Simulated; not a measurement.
in.yaml

```yaml
crystal:
  periodic: [false, false, false]
  atoms:
    - {symbol: Al, position_ang: [0.000000, 0.000000, -2.926734]}
    - {symbol: Al, position_ang: [0.000000, 0.000000, 3.275675]}
    - {symbol: H, position_ang: [0.000000, 3.456641, -4.670407]}
    - {symbol: H, position_ang: [0.000000, -3.456641, -4.670407]}
basis:
  gaussian: {orbitals: 6-31G}
magnetization: {spin_polarized: false, initial_magnetization: 2}
hamiltonian: {pseudopotentials: {relativity: none}}
correlation: {method: fic_mrcisd_q, electrons: all, active_space: {window: {electrons: 4, orbitals: 3}}}
```

```sh
$ dft run in.yaml --threads 1 --pin off --events-out ev --progress --plain --max-ram 2393MiB
```

Q: Roughly how long does this take on 1 thread of Arm Neoverse V1, shared host, and how much host memory?

A: 2.5 s wall and 0.27 GiB.

```
342 factors; integrals over basis functions are off by at most 2.3e-4 eV
mean field evaluation 1: about -13184.9164 eV, gradient 6.3e0 eV
mean field evaluation 2: about -13184.9174 eV, gradient 6.3e0 eV
mean field evaluation 4: about -13186.3649 eV, gradient 1.5e0 eV
mean field evaluation 8: about -13186.4087 eV, gradient 1.6e-1 eV
mean field evaluation 16: about -13186.4094 eV, gradient 1.3e-3 eV
mean field evaluation 32: about -13187.6312 eV, gradient 2.9e-4 eV
mean field evaluation 64: about -13186.3350 eV, gradient 2.2e-5 eV
mean field evaluation 96: about -13187.4814 eV, gradient 2.5e0 eV
mean field evaluation 128: about -13186.3416 eV, gradient 2.5e0 eV
mean field evaluation 160: about -13187.6314 eV, gradient 4.6e-2 eV
mean field evaluation 192: about -13187.5861 eV, gradient 7.8e-2 eV
mean field evaluation 224: about -13185.8290 eV, gradient 2.2e0 eV
mean field evaluation 256: about -13186.9796 eV, gradient 3.8e-1 eV
mean field evaluation 288: about -13186.3350 eV, gradient 1.3e-6 eV
mean field -13187.63116078 eV, -484.6365062613 hartree, gradient 9.7e-6 eV, S^2 2.000000; 23 other end points of the search recorded, 0 dependent functions left out
reference -13186.40938194 eV, -484.5916067169 hartree; 15, 13 occupied and 15, 17 virtual orbitals, 342 factors
state -13187.63116078 eV, -484.6365062613 hartree
contracted CI cycle   1: correlation 0.00000000 eV, 0.0000000000 hartree, residual 9.17e0 eV
contracted CI cycle   2: correlation -2.64715825 eV, -0.0972812715 hartree, residual 3.90e0 eV
contracted CI cycle   3: correlation -3.00684219 eV, -0.1104994125 hartree, residual 2.28e0 eV
contracted CI cycle   4: correlation -3.14921391 eV, -0.1157314767 hartree, residual 8.65e-1 eV
contracted CI cycle   5: correlation -3.16688008 eV, -0.1163806965 hartree, residual 2.14e-1 eV
contracted CI cycle   6: correlation -3.16809624 eV, -0.1164253893 hartree, residual 9.48e-2 eV
contracted CI cycle   7: correlation -3.16828187 eV, -0.1164322111 hartree, residual 3.13e-2 eV
contracted CI cycle   8: correlation -3.16831335 eV, -0.1164333679 hartree, residual 1.35e-2 eV
contracted CI cycle   9: correlation -3.16831651 eV, -0.1164334843 hartree, residual 4.87e-3 eV
contracted CI cycle  10: correlation -3.16831741 eV, -0.1164335173 hartree, residual 3.21e-3 eV
contracted CI cycle  11: correlation -3.16831790 eV, -0.1164335352 hartree, residual 2.63e-3 eV
contracted CI cycle  12: correlation -3.16831814 eV, -0.1164335439 hartree, residual 1.71e-3 eV
contracted CI cycle  13: correlation -3.16831825 eV, -0.1164335481 hartree, residual 1.11e-3 eV
state -13187.63116078 eV, -484.6365062613 hartree; corrected -13191.90694063 eV, -484.7936382726 hartree
WARN: 1 active orbitals are nearly empty or full. The corrections depend on them more than the energy does, and are more stable in an active space without them
Total energy: -13191.90694063 eV, -484.7936382726 hartree
```

Natural occupations: 2.0000 1.0000 1.0000.
